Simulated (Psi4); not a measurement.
# C3O2 (carbon suboxide) at revPBE/6-311+G(d,p), part 2 of 2

Psi4 1.11.

### 3 The triplet, same level

File run.py:

```python
import psi4

psi4.set_memory(1600000000)
psi4.set_num_threads(1)
psi4.core.set_output_file('output.dat', False)

geom = psi4.geometry("""
0 3
O      0.309400    -2.066800     1.252900
C      0.166300    -1.090000     0.652600
C      0.008600    -0.014800    -0.008100
C     -0.146600     1.060500    -0.669200
O     -0.287900     2.037500    -1.269700
units angstrom
symmetry c1
""")

options = {'basis': '6-311+G**', 'reference': 'uks', 'puream': True, 'e_convergence': 1e-09, 'd_convergence': 1e-08, 'scf_type': 'pk', 'dft_radial_points': 99, 'dft_spherical_points': 590, 'maxiter': 200}
psi4.set_options(options)

energy_value, wavefunction = psi4.gradient('revpbe', molecule=geom, return_wfn=True)
psi4.oeprop(wavefunction, 'MAYER_INDICES', 'WIBERG_LOWDIN_INDICES', 'LOWDIN_CHARGES', title='REVPBE')
print('gradient / Eh bohr^-1')
print(energy_value.np.round(6))
print(f'energy = {wavefunction.energy():.10f} Eh')
for k, v in sorted(psi4.core.scalar_variables().items()):
    print(f'{k:45s} {v:18.10f}')
```

Command:

```
$ python run.py
```

output.dat:

```text
gradient() will perform analytic gradient computation.

   => Loading Basis Set <=

    Name: 6-311+G**
    Role: ORBITAL
    Keyword: BASIS

         ---------------------------------------------------------
                                   SCF
                              UKS Reference
                        1 Threads,   1525 MiB Core
         ---------------------------------------------------------

  ==> Geometry <==

    Molecular point group: c1
    Full point group: C1

    Geometry (in Angstrom), charge = 0, multiplicity = 3:

       Center              X                  Y                   Z               Mass
    ------------   -----------------  -----------------  -----------------  -----------------
         O            0.299347163098    -2.052088226055     1.261211751507    15.994914619570
         C            0.156247163098    -1.075288226055     0.660911751507    12.000000000000
         C           -0.001452836902    -0.000088226055     0.000211751507    12.000000000000
         C           -0.156652836902     1.075211773945    -0.660888248493    12.000000000000
         O           -0.297952836902     2.052211773945    -1.261388248493    15.994914619570

  Running in c1 symmetry.

  Rotational constants: A = 392703.63282  B =      0.07417  C =      0.07417 [cm^-1]
  Rotational constants: A = 11772958734.74081  B =   2223.56905  C =   2223.56863 [MHz]
  Nuclear repulsion =  123.055122810583683

  Charge       = 0
  Multiplicity = 3
  Electrons    = 34
  Nalpha       = 18
  Nbeta        = 16

  ==> Algorithm <==

  SCF Algorithm Type is PK.
  DIIS enabled.
  MOM disabled.
  Fractional occupation disabled.
  Guess Type is SAD.
  Energy threshold   = 1.00e-09
  Density threshold  = 1.00e-08
  Integral threshold = 1.00e-12

  ==> Primary Basis <==

  Basis Set: 6-311+G**
    Blend: 6-311+G**
    Number of shells: 50
    Number of basis functions: 110
    Number of Cartesian functions: 115
    Spherical Harmonics?: true
    Max angular momentum: 2

  ==> DFT Potential <==

   => LibXC <=

    Version 7.1.2

   => Composite Functional: REVPBE <=

    revPBE GGA Exchange-Correlation Functional

    Deriv               =              1
    GGA                 =           TRUE
    Meta                =          FALSE

    Exchange Hybrid     =          FALSE
    MP2 Hybrid          =          FALSE

   => Exchange Functionals <=

    1.0000   XC_GGA_X_PBE_R

   => Correlation Functionals <=

    1.0000     XC_GGA_C_PBE

   => LibXC Density Thresholds  <==

    XC_GGA_C_PBE:  1.00E-12
    XC_GGA_X_PBE_R:  1.00E-15

   => Molecular Quadrature <=

    Radial Scheme          =       TREUTLER
    Pruning Scheme         =           NONE
    Nuclear Scheme         =       TREUTLER

    Blocking Scheme        =         OCTREE
    BS radius alpha        =              1
    Pruning alpha          =              1
    Radial Points          =             99
    Spherical Points       =            590
    Total Points           =         283826
    Total Blocks           =           2133
    Max Points             =            256
    Max Functions          =            103
    Weights Tolerance      =       1.00E-15

  ==> Integral Setup <==

  Using in-core PK algorithm.
   Calculation information:
      Number of atoms:                   5
      Number of AO shells:              50
      Number of primitives:             95
      Number of atomic orbitals:       115
      Number of basis functions:       110

      Integral cutoff                 1.00e-12
      Number of threads:                 1

  Performing in-core PK
  Using 37277130 doubles for integral storage.
  We computed 696792 shell quartets total.
  Whereas there are 813450 unique shell quartets.

  ==> DiskJK: Disk-Based J/K Matrices <==

    J tasked:                  Yes
    K tasked:                   No
    wK tasked:                  No
    Memory [MiB]:             1117
    Schwarz Cutoff:          1E-12

  Cached 3.7% of DFT collocation blocks in 0.024 [GiB].

  Minimum eigenvalue in the overlap matrix is 2.1050400202E-06.
  Reciprocal condition number of the overlap matrix is 2.8960640908E-07.
    Using symmetric orthogonalization.

  ==> Pre-Iterations <==

  SCF Guess: Superposition of Atomic Densities via on-the-fly atomic UHF (no occupation information).

   -------------------------
    Irrep   Nso     Nmo
   -------------------------
     A        110     110
   -------------------------
    Total     110     110
   -------------------------

  ==> Iterations <==

                        Total Energy        Delta E     RMS |[F,P]|

   @UKS iter SAD:  -264.21796918202068   -2.64218e+02   0.00000e+00
   @UKS iter   1:  -264.31697124922334   -9.90021e-02   6.84881e-03 ADIIS/DIIS
   @UKS iter   2:  -263.99892153243280    3.18050e-01   8.25862e-03 ADIIS/DIIS
   @UKS iter   3:  -264.50963597977852   -5.10714e-01   4.06655e-03 ADIIS/DIIS
   @UKS iter   4:  -264.58064681894905   -7.10108e-02   1.91620e-03 ADIIS/DIIS
   @UKS iter   5:  -264.59654634589867   -1.58995e-02   1.55847e-04 ADIIS/DIIS
   @UKS iter   6:  -264.59664820992720   -1.01864e-04   1.26302e-04 ADIIS/DIIS
   @UKS iter   7:  -264.59672939112363   -8.11812e-05   2.87307e-05 DIIS
   @UKS iter   8:  -264.59673165870021   -2.26758e-06   2.54288e-05 DIIS
   @UKS iter   9:  -264.59673510148514   -3.44278e-06   8.78536e-06 DIIS
   @UKS iter  10:  -264.59673564045619   -5.38971e-07   1.34457e-06 DIIS
   @UKS iter  11:  -264.59673565621068   -1.57545e-08   4.59997e-07 DIIS
   @UKS iter  12:  -264.59673565665423   -4.43549e-10   3.54018e-07 DIIS
   @UKS iter  13:  -264.59673565745931   -8.05073e-10   2.25951e-08 DIIS
   @UKS iter  14:  -264.59673565746505   -5.74119e-12   3.12773e-09 DIIS
  Energy and wave function converged.

  ==> Post-Iterations <==

   Electrons on quadrature grid:
      Nalpha   =   18.0000000040 ; deviation = 4.020e-09
      Nbeta    =   16.0000000047 ; deviation = 4.687e-09
      Ntotal   =   34.0000000087 ; deviation = 8.707e-09

   @Spin Contamination Metric:   2.616302563E-03
   @S^2 Expected:                2.000000000E+00
   @S^2 Observed:                2.002616303E+00
   @S   Expected:                1.000000000E+00
   @S   Observed:                1.000000000E+00

    Orbital Energies [Eh]
    ---------------------

    Alpha Occupied:

       1A    -18.841221     2A    -18.841217     3A     -9.999588
       4A     -9.999573     5A     -9.982691     6A     -1.056682
       7A     -1.055945     8A     -0.783844     9A     -0.659685
      10A     -0.478953    11A     -0.472293    12A     -0.460217
      13A     -0.442645    14A     -0.430060    15A     -0.415168
      16A     -0.303158    17A     -0.279587    18A     -0.114119

    Alpha Virtual:

      19A     -0.094005    20A     -0.023461    21A      0.010116
      22A      0.027900    23A      0.031144    24A      0.049775
      25A      0.074903    26A      0.077421    27A      0.083437
      28A      0.085483    29A      0.098237    30A      0.105017
      31A      0.128649    32A      0.131453    33A      0.173754
      34A      0.175533    35A      0.239103    36A      0.259220
[... 23 lines of this table left out ...]
     106A     23.242671   107A     24.210056   108A     25.178572
     109A     49.649785   110A     49.691678

    Beta Occupied:

       1A    -18.832356     2A    -18.832351     3A     -9.994793
       4A     -9.994781     5A     -9.975938     6A     -1.040333
       7A     -1.039701     8A     -0.754093     9A     -0.637921
      10A     -0.464930    11A     -0.459368    12A     -0.433991
      13A     -0.413737    14A     -0.407130    15A     -0.388906
      16A     -0.268526

    Beta Virtual:

      17A     -0.243026    18A     -0.083691    19A     -0.061902
      20A     -0.017306    21A      0.013959    22A      0.032541
      23A      0.035626    24A      0.054873    25A      0.078349
      26A      0.080071    27A      0.088478    28A      0.114421
      29A      0.122180    30A      0.131882    31A      0.133446
      32A      0.144830    33A      0.179048    34A      0.183203
[... 23 lines of this table left out ...]
     104A      5.529189   105A      5.680889   106A     23.250372
     107A     24.216571   108A     25.187005   109A     49.660370
     110A     49.702271

    Final Occupation by Irrep:
              A
    DOCC [    16 ]
    SOCC [     2 ]
    NA   [    18 ]
    NB   [    16 ]

  @UKS Final Energy:  -264.59673565746505

   => Energetics <=

    Nuclear Repulsion Energy =            123.0551228105836827
    One-Electron Energy =                -602.6641443894461645
    Two-Electron Energy =                 248.3906592831696685
    DFT Exchange-Correlation Energy =     -33.3783733617721978
    Empirical Dispersion Energy =           0.0000000000000000
    VV10 Nonlocal Energy =                  0.0000000000000000
    Total Energy =                       -264.5967356574650466

  UHF NO Occupations:
  HONO-2 :   16  A 1.9995510
  HONO-1 :   17  A 1.0000000
  HONO-0 :   18  A 1.0000000
  LUNO+0 :   19  A 0.0004490
  LUNO+1 :   20  A 0.0002793
  LUNO+2 :   21  A 0.0002407
  LUNO+3 :   22  A 0.0001104

Computation Completed

Properties will be evaluated at   0.000000,   0.000000,   0.000000 [a0]

Properties computed using the SCF density matrix

 Multipole Moments:

 ------------------------------------------------------------------------------------
     Multipole            Electronic (a.u.)      Nuclear  (a.u.)        Total (a.u.)
 ------------------------------------------------------------------------------------

 L = 1.  Multiply by 2.5417464519 to convert [e a0] to [Debye]
 Dipole X            :         -0.0004391            0.0000067           -0.0004324
 Dipole Y            :          0.0000539            0.0000006            0.0000545
 Dipole Z            :          0.0004527           -0.0000008            0.0004518
 Magnitude           :                                                    0.0006278

 ------------------------------------------------------------------------------------

	total time  =         24 seconds =       0.40 minutes

         ------------------------------------------------------------
                                   SCF GRAD
         ------------------------------------------------------------

  ==> Geometry <==

    Molecular point group: c1
    Full point group: C1

    Geometry (in Angstrom), charge = 0, multiplicity = 3:

       Center              X                  Y                   Z               Mass
    ------------   -----------------  -----------------  -----------------  -----------------
         O            0.299347163098    -2.052088226055     1.261211751507    15.994914619570
         C            0.156247163098    -1.075288226055     0.660911751507    12.000000000000
         C           -0.001452836902    -0.000088226055     0.000211751507    12.000000000000
         C           -0.156652836902     1.075211773945    -0.660888248493    12.000000000000
         O           -0.297952836902     2.052211773945    -1.261388248493    15.994914619570

  Nuclear repulsion =  123.055122810583683

  ==> Basis Set <==

  Basis Set: 6-311+G**
    Blend: 6-311+G**
    Number of shells: 50
    Number of basis functions: 110
    Number of Cartesian functions: 115
    Spherical Harmonics?: true
    Max angular momentum: 2

  ==> DirectJKGrad: Integral-Direct SCF Gradients <==

    Gradient:                    1
    J tasked:                  Yes
    K tasked:                   No
    wK tasked:                  No
    Integrals threads:           1
    Schwarz Cutoff:          1E-12

  ==> DFT Potential <==

   => LibXC <=

    Version 7.1.2

   => Composite Functional: REVPBE <=

    revPBE GGA Exchange-Correlation Functional

    Deriv               =              1
    GGA                 =           TRUE
    Meta                =          FALSE

    Exchange Hybrid     =          FALSE
    MP2 Hybrid          =          FALSE

   => Exchange Functionals <=

    1.0000   XC_GGA_X_PBE_R

   => Correlation Functionals <=

    1.0000     XC_GGA_C_PBE

   => LibXC Density Thresholds  <==

    XC_GGA_C_PBE:  1.00E-12
    XC_GGA_X_PBE_R:  1.00E-15

   => Molecular Quadrature <=

    Radial Scheme          =       TREUTLER
    Pruning Scheme         =           NONE
    Nuclear Scheme         =       TREUTLER

    Blocking Scheme        =         OCTREE
    BS radius alpha        =              1
    Pruning alpha          =              1
    Radial Points          =             99
    Spherical Points       =            590
    Total Points           =         283826
    Total Blocks           =           2133
    Max Points             =            256
    Max Functions          =            103
    Weights Tolerance      =       1.00E-15

  -Total Gradient:
     Atom            X                  Y                   Z
    ------   -----------------  -----------------  -----------------
       1       -0.012215727069     0.083477195782    -0.051320284350
       2        0.005156608960    -0.035161651360     0.021623276646
       3        0.000056394912     0.000016169729    -0.000018627224
       4       -0.005076284334     0.035088988724    -0.021529545386
       5        0.012078955249    -0.083420703841     0.051245191399

	total time  =          6 seconds =       0.10 minutes

Properties will be evaluated at   0.000000,   0.000000,   0.000000 [a0]

Properties computed using the REVPBE density matrix

  Lowdin Charges: (a.u.)
   Center  Symbol    Alpha    Beta     Spin     Total
       1     O     4.16813  3.80713  0.36100  0.02473
       2     C     3.19497  2.82111  0.37387 -0.01608
       3     C     3.27374  2.74353  0.53021 -0.01727
       4     C     3.19497  2.82110  0.37387 -0.01607
       5     O     4.16818  3.80713  0.36105  0.02469

  Total alpha = 18.00000, Total beta = 16.00000, Total charge = -0.00000

  Mayer Bond Indices:

  Total Bond Index:
  Irrep: 1 Size: 5 x 5

                 1                   2                   3                   4                   5

    1     0.00000000000000     1.12255891043350     0.21287496744069     0.14729646228102     0.06143482186616
    2     1.12255891043350     0.00000000000000    -1.24405267910784    -1.20697229154764     0.14728567025308
    3     0.21287496744069    -1.24405267910784     0.00000000000000    -1.24488543272402     0.21287721277543
    4     0.14729646228102    -1.20697229154764    -1.24488543272402     0.00000000000000     1.12258051318764
    5     0.06143482186616     0.14728567025308     0.21287721277543     1.12258051318764     0.00000000000000

  Alpha Contribution:
  Irrep: 1 Size: 5 x 5

                 1                   2                   3                   4                   5

    1     0.00000000000000     0.35468170607992     0.10650820586316     0.07908992085455     0.02320596967129
    2     0.35468170607992     0.00000000000000    -0.41400461500456    -0.55340059338312     0.07908157425018
    3     0.10650820586316    -0.41400461500456     0.00000000000000    -0.41444303498621     0.10649882059065
    4     0.07908992085455    -0.55340059338312    -0.41444303498621     0.00000000000000     0.35469120598821
    5     0.02320596967129     0.07908157425018     0.10649882059065     0.35469120598821     0.00000000000000

  Beta Contribution:
  Irrep: 1 Size: 5 x 5

                 1                   2                   3                   4                   5

    1     0.00000000000000     0.76787720435359     0.10636676157753     0.06820654142647     0.03822885219487
    2     0.76787720435359     0.00000000000000    -0.83004806410328    -0.65357169816452     0.06820409600290
    3     0.10636676157753    -0.83004806410328     0.00000000000000    -0.83044239773782     0.10637839218477
    4     0.06820654142647    -0.65357169816452    -0.83044239773782     0.00000000000000     0.76788930719942
    5     0.03822885219487     0.06820409600290     0.10637839218477     0.76788930719942     0.00000000000000

  Atomic Valences:

 #  #
 Irrep: 1
      1:    1.544165162021371
      2:   -1.181180389968906
      3:   -2.063185931615754
      4:   -1.181980748803009
      5:    1.544178218082301

  Wiberg Bond Indices using Orthogonal Lowdin Orbitals:

  Total Bond Index:
  Irrep: 1 Size: 5 x 5

                 1                   2                   3                   4                   5

    1     0.00000000000000     2.47324254738382     0.32449030801325     0.09986958807309     0.06633962034680
    2     2.47324254738382     0.00000000000000     1.71772251763778     0.30710807955719     0.09986566601523
    3     0.32449030801325     1.71772251763778     0.00000000000000     1.71778581710704     0.32450862368661
    4     0.09986958807309     0.30710807955719     1.71778581710704     0.00000000000000     2.47312580509431
    5     0.06633962034680     0.09986566601523     0.32450862368661     2.47312580509431     0.00000000000000

  Alpha Contribution:
  Irrep: 1 Size: 5 x 5

                 1                   2                   3                   4                   5

    1     0.00000000000000     1.10799976482300     0.14246486918067     0.06309361555866     0.02811855570360
    2     1.10799976482300     0.00000000000000     0.96501436921957     0.20430195226116     0.06308919014594
    3     0.14246486918067     0.96501436921957     0.00000000000000     0.96503509825771     0.14246014978053
    4     0.06309361555866     0.20430195226116     0.96503509825771     0.00000000000000     1.10793811203900
    5     0.02811855570360     0.06308919014594     0.14246014978053     1.10793811203900     0.00000000000000

  Beta Contribution:
  Irrep: 1 Size: 5 x 5

                 1                   2                   3                   4                   5

    1     0.00000000000000     1.36524278256081     0.18202543883258     0.03677597251443     0.03822106464320
    2     1.36524278256081     0.00000000000000     0.75270814841821     0.10280612729603     0.03677647586930
    3     0.18202543883258     0.75270814841821     0.00000000000000     0.75275071884933     0.18204847390608
    4     0.03677597251443     0.10280612729603     0.75275071884933     0.00000000000000     1.36518769305531
    5     0.03822106464320     0.03677647586930     0.18204847390608     1.36518769305531     0.00000000000000

  Atomic Valences:

 #  #
 Irrep: 1
      1:    2.963942063816958
      2:    4.597938810594021
      3:    4.084507266444693
      4:    4.597889289831629
      5:    2.963839715142949
```

The script printed:

```text
Memory set to   1.490 GiB by Python driver.
  Threads set to 1 by Python driver.
gradient / Eh bohr^-1
[[-1.2216e-02  8.3477e-02 -5.1320e-02]
 [ 5.1570e-03 -3.5162e-02  2.1623e-02]
 [ 5.6000e-05  1.6000e-05 -1.9000e-05]
 [-5.0760e-03  3.5089e-02 -2.1530e-02]
 [ 1.2079e-02 -8.3421e-02  5.1245e-02]]
energy = -264.5967356575 Eh
CURRENT ENERGY                                   -264.5967356575
CURRENT REFERENCE ENERGY                         -264.5967356575
DD SOLVATION ENERGY                                 0.0000000000
DFT FUNCTIONAL TOTAL ENERGY                      -264.5967356575
DFT TOTAL ENERGY                                 -264.5967356575
DFT VV10 ENERGY                                     0.0000000000
DFT XC ENERGY                                     -33.3783733618
GRID ELECTRONS ALPHA                               18.0000000040
GRID ELECTRONS BETA                                16.0000000047
GRID ELECTRONS TOTAL                               34.0000000087
NUCLEAR REPULSION ENERGY                          123.0551228106
ONE-ELECTRON ENERGY                              -602.6641443894
PCM POLARIZATION ENERGY                             0.0000000000
PE ENERGY                                           0.0000000000
SCF ITERATION ENERGY                             -264.5967356575
SCF ITERATIONS                                     14.0000000000
SCF TOTAL ENERGY                                 -264.5967356575
TWO-ELECTRON ENERGY                               248.3906592832
XC GRID RADIAL POINTS                              99.0000000000
XC GRID SPHERICAL POINTS                          590.0000000000
XC GRID TOTAL POINTS                           283826.0000000000
```

Wall time 32 s (1 thread of Intel Xeon Platinum 8488C (Sapphire Rapids), shared host); peak memory 0.53 GiB.

### 4 Results

The summary covers parts 1 to 2.

Level: revPBE/6-311+G**.

| quantity | value |
| --- | --- |
| singlet: total energy | -264.74595 Eh |
| singlet: dipole moment | 0.00 D |
| singlet: HOMO energy | -7.19 eV |
| singlet: LUMO energy | -2.61 eV |
| singlet: HOMO–LUMO gap | 4.58 eV |
| singlet: largest force on an atom | 2.201 eV/Å |
| triplet: total energy | -264.59674 Eh |
| triplet: dipole moment | 0.00 D |
| triplet: HOMO energy (highest over α and β) | -3.11 eV |
| triplet: ⟨S²⟩ | 2.003 |
| triplet: largest force on an atom | 5.078 eV/Å |
| vertical energy of the triplet above the singlet | 4.060 eV |

What this shows: At this shape the triplet lies 4.06 eV (392 kJ/mol) above the singlet. The largest force (singlet) is 2.20 eV/Å: the shape isn't a stationary point for this species at this level. Mulliken charges (singlet) run from -1.06 on C4 to +2.46 on C3; in a basis this large or diffuse they mean little.
